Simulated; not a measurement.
A run for the program: R-CCSD(T)/aug-cc-pVDZ on CH4O (SMILES CO) with ghost functions, monomers drawn apart or pushed together.

Input:
```yaml
crystal:
  periodic: [false, false, false]
  atoms:
    - {symbol: C, position_ang: [0.05717040, -0.50489107, 6.19939357]}
    - {symbol: O, position_ang: [-0.80366227, 0.42983877, 5.56242227]}
    - {symbol: H, position_ang: [0.75435357, -0.01876563, 6.89060100]}
    - {symbol: H, position_ang: [0.63390881, -0.98756671, 5.41202922]}
    - {symbol: H, position_ang: [-0.50073695, -1.27606830, 6.74178679]}
    - {symbol: H, position_ang: [-1.32982914, 0.87435436, 6.23400865]}
basis:
  gaussian:
    orbitals: aug-cc-pVDZ
    ghost_atoms:
      - {symbol: N, position_ang: [-0.34839498, 0.36281176, -0.32613753]}
      - {symbol: N, position_ang: [0.36657889, -0.35850908, 0.07092464]}
magnetization: {spin_polarized: false}
correlation: {method: ccsd_t, electrons: outside_noble_gas}
scf: {lower_state_search: off}
```

It printed:

```
WARN dft: RAYON_NUM_THREADS=1 ignored (pool sized by the plan → 1); use --threads N
Functional definition: HF
these checks for a lower state are left out or cut short: stability, starts, cluster_reference, orbital_swaps, neighbouring_geometries, increment
integrals: 0.21 GiB planned
1044 factors; integrals over basis functions are off by at most 5.6e-4 eV
mean field: 0.23 GiB planned
mean field evaluation 1: about -3129.0721 eV, gradient 3.0e1 eV
mean field evaluation 2: about -3129.0722 eV, gradient 3.0e1 eV
mean field evaluation 4: about -3130.9620 eV, gradient 2.7e0 eV
mean field evaluation 8: about -3130.9833 eV, gradient 1.0e-4 eV
mean field -3130.98331854 eV, -115.0615146998 hartree, gradient 1.1e-6 eV, S^2 0.000000; 0 other end points of the search recorded, 0 dependent functions left out
2 core orbitals not correlated
reference -3130.98331854 eV, -115.0615146998 hartree; 7, 7 occupied and 119, 119 virtual orbitals, 1044 factors
second order -9.80097288 eV of doubles, -0.00000000 eV of singles
coupled cluster: 0.66 GiB planned
cycle   1  -10.13281077 eV  change   -3.3e-1 eV  update   6.8e-2
cycle   2  -10.37608093 eV  change   -2.4e-1 eV  update   1.9e-2
cycle   3  -10.43755012 eV  change   -6.1e-2 eV  update   9.1e-3
cycle   4  -10.43534784 eV  change    2.2e-3 eV  update   1.8e-3
cycle   5  -10.43528969 eV  change    5.8e-5 eV  update   6.7e-4
cycle   6  -10.43552829 eV  change   -2.4e-4 eV  update   2.2e-4
cycle   7  -10.43546287 eV  change    6.5e-5 eV  update   7.5e-5
cycle   8  -10.43543797 eV  change    2.5e-5 eV  update   2.7e-5
cycle   9  -10.43544108 eV  change   -3.1e-6 eV  update   1.0e-5
perturbative correction -0.28451811 eV, -0.0104558478 hartree
Total energy: -3141.70327773 eV, -115.4554659337 hartree
Checks for a lower state left out: stability, starts, cluster_reference, orbital_swaps, neighbouring_geometries, increment
```

Self-consistency was reached.

Cost: very roughly 11 core-seconds.
